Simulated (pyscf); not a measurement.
# Elimination: HO–PH–OH (SMILES OPO) → O=P–OH (SMILES O=PO) + H₂ (SMILES [H][H])

Gas phase, singlet surface, charge 0. Bonds broken: O1–H4, P2–H5. Bonds formed: H4–H5. Single points on ωB97X-D3(BJ)/def2-SVP structures (PySCF, gas phase).

Transition state (Å):

```xyz
6

O      0.4452     0.7851    -0.3874
P      1.3996    -0.4386    -0.1698
O      1.2349    -0.8525     1.3899
H     -0.1440    -0.3572    -0.8222
H      0.0069    -1.3460    -0.8465
H      0.4836    -0.3957     1.8061
```

One imaginary mode, 2120i cm⁻¹; descent along it reached the two sides named, in the forms told below.

```json
[
 {"bond": "O1–H4", "change": "breaks", "reactant side (Å)": "0.965", "saddle": "1.357", "product side": "2.498"},
 {"bond": "P2–H5", "change": "breaks", "reactant side (Å)": "1.445", "saddle": "1.795", "product side": "3.9"},
 {"bond": "H4–H5", "change": "forms", "reactant side (Å)": "2.426", "saddle": "1.001", "product side": "0.762"}
]
```

Electronic energies relative to a reactant minimum confirmed by frequencies (eV); another form of HO–PH–OH, reached by descent from the saddle to O=PH + H₂O, lies slightly lower at ωB97X-D3(BJ)/def2-TZVP:

```
level                   barrier  reaction energy  reverse barrier
----------------------  -------  ---------------  ---------------
ωB97X-D3(BJ)/def2-TZVP     2.55            +0.47             2.08
PBE/def2-TZVP              2.16            +0.31             1.85
r²SCAN/def2-TZVP           2.33            +0.38             1.95
B3LYP-D3(BJ)/def2-TZVP     2.43            +0.33             2.10
PBE0-D3(BJ)/def2-TZVP      2.42            +0.55             1.87
M06-2X/def2-TZVP           2.55            +0.46             2.10
ωB97M-D3(BJ)/def2-TZVP     2.45            +0.37             2.09
HF/def2-TZVP               3.13            +0.59             2.55
```

With ωB97M-D3(BJ)/def2-TZVP energies and thermal terms (ideal gas, 1 atm, RRHO with modes under 100 cm⁻¹ raised to 100, one conformer, R ln 2 for chiral ones without a mode under 150 cm⁻¹), in eV:

| T (K) | ΔH‡ | ΔG‡ | ΔH | ΔG |
|---|---|---|---|---|
| 298 | 2.25 | 2.25 | +0.14 | -0.23 |
| 600 | 2.23 | 2.25 | +0.16 | -0.61 |
| 900 | 2.22 | 2.26 | +0.16 | -0.99 |
| 1200 | 2.21 | 2.27 | +0.14 | -1.38 |

On the reactant side the descent ends in a point that may be a rotor saddle (no frequency run), 0.05 eV over the reference minimum and 2.50 eV under the saddle at ωB97X-D3(BJ)/def2-TZVP. At the saddle there is also a short H–P contact that neither side keeps. The same reactants have a lower exit, to O=PH + H₂O (barrier +1.84 eV at ωB97M-D3(BJ)/def2-TZVP, against +2.45 eV here). This is the saddle that the search found; another between the same sides may lie lower.
